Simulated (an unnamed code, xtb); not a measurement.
Bonds broken one at a time in the series acetyl-X. Isolated molecules, 0 K electronic values unless said otherwise. One relaxed conformer stands for each flexible species; it need not be the lowest. Strings in code marks are SMILES.

Quantity: homolytic bond dissociation enthalpy at 298 K (no spin–orbit term), in kJ/mol. Enthalpy corrections at 298 K come from GFN2-xTB frequencies (xtb).

Level 1: frozen-core MP2/cc-pVTZ // PBE-D3(BJ)/def2-TZVP (unnamed code)
Level 2: HF/cc-pVTZ // PBE-D3(BJ)/def2-TZVP (unnamed code)

```csv
species,level 2
"C–C bond of `CC(=O)S` (O–C–S–H torsion 0°), giving `O=[C]S` (O–C–S–H torsion 180°) and `[CH3]`",237.2
"C–N bond of `CC(N)=O`, giving `C[C]=O` and `[NH2]`",288.7
"O–C bond of `COC(C)=O` (C–O–C–O torsion 1°), giving `C[C]=O` and `C[O]`",278.3
"C–C bond of `CC(=O)O` (O–C–O–H torsion 0°), giving `O=[C]O` (O–C–O–H torsion 0°) and `[CH3]`",291.4
"C–Ge bond of `C[C](=O)[GeH3]`, giving `C[C]=O` and `[GeH3]`",159.7
```

Q: What does level 1 give for each?

A: 
- C–C bond of `CC(=O)S` (O–C–S–H torsion 0°), giving `O=[C]S` (O–C–S–H torsion 180°) and `[CH3]`: 356.4
- C–N bond of `CC(N)=O`, giving `C[C]=O` and `[NH2]`: 429.8
- O–C bond of `COC(C)=O` (C–O–C–O torsion 1°), giving `C[C]=O` and `C[O]`: 451.5
- C–C bond of `CC(=O)O` (O–C–O–H torsion 0°), giving `O=[C]O` (O–C–O–H torsion 0°) and `[CH3]`: 408.7
- C–Ge bond of `C[C](=O)[GeH3]`, giving `C[C]=O` and `[GeH3]`: 266.5
